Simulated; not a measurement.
# One arrangement of a pair

The pair of CH$_{3}$F (SMILES CF, atoms 1–5) and CH$_{3}$F (SMILES CF, atoms 6–10), both closed shells, in one local arrangement (a lower one may exist), relaxed at PBE0-D4/def2-TZVP:

```xyz
10
angstrom
C -0.0030 0.0688 -1.9218
F 1.1213 0.5172 -1.2534
H -0.4049 0.8882 -2.5213
H -0.7401 -0.2605 -1.1882
H 0.2827 -0.7617 -2.5707
C 0.0032 -0.0692 1.9217
F -1.1255 -0.5069 1.2538
H 0.7368 0.2686 1.1885
H 0.4071 -0.8973 2.5079
H -0.2775 0.7529 2.5834
```

Basis: def2-TZVPPD, with def2-QZVPPD for the basis limit; cores frozen in the correlated methods. B3LYP uses VWN-RPA correlation. Extrapolation: Hartree–Fock as exp(−7.88 √X), correlation as X^−2.97. Interaction energies count from these two fragments, frozen as in the pair, with the counterpoise correction; negative means bound.

(1) What is the interaction energy by CCSD(T) at an estimated basis limit (MP2 extrapolated from triple and quadruple zeta, plus CCSD(T) − MP2 in triple zeta)? (Judge from chemistry; the value comes from the calculation.)

No T1 diagnostic of these runs exceeds 0.011.

## Answers

(1) By the calculation: -9.5 kJ/mol. Hartree–Fock alone gives -4.1 kJ/mol at the basis limit. It counts from the two fragments frozen as in the pair.

The same quantity by other methods in triple zeta, and each one's difference from that estimate:
| method | E_int (kJ/mol) | difference |
| --- | --- | --- |
| PBE-D4 | -9.2 | 0.3 |
| revPBE-D4 | -7.1 | 2.4 |
| BLYP-D4 | -7.8 | 1.7 |
| r2SCAN-D4 | -8.5 | 1.0 |
| B97M-V | -8.8 | 0.8 |
| PBE0-D4 | -9.2 | 0.3 |
| B3LYP-D4 | -9.0 | 0.5 |
| HSE06-D4 | -9.2 | 0.3 |
| wB97X-V | -9.5 | 0.0 |
| wB97M-V | -9.1 | 0.5 |
| B2PLYP | -6.8 | 2.8 |
| HF | -4.1 | 5.4 |
| MP2 | -8.2 | 1.3 |
| CCSD | -8.1 | 1.5 |
| CCSD(T) | -8.7 | 0.8 |
Differences are method less estimate.

Basis-set superposition shift (counterpoise-corrected less uncorrected): CCSD(T) 1.6; MP2 1.6; HF 0.2; PBE0-D4 0.2; wB97M-V 0.3 kJ/mol.

For scale, one of the runs: CCSD(T)/def2-TZVPPD, 256 basis functions, launched by `dft run in.yaml --threads 4 --pin off --events-out ev --progress --plain --max-ram 9574MiB`. Time: 2.5 min of wall clock on 4 CPU threads of an Arm Neoverse V1; the host was shared. Peak host memory: 6.2 GiB.
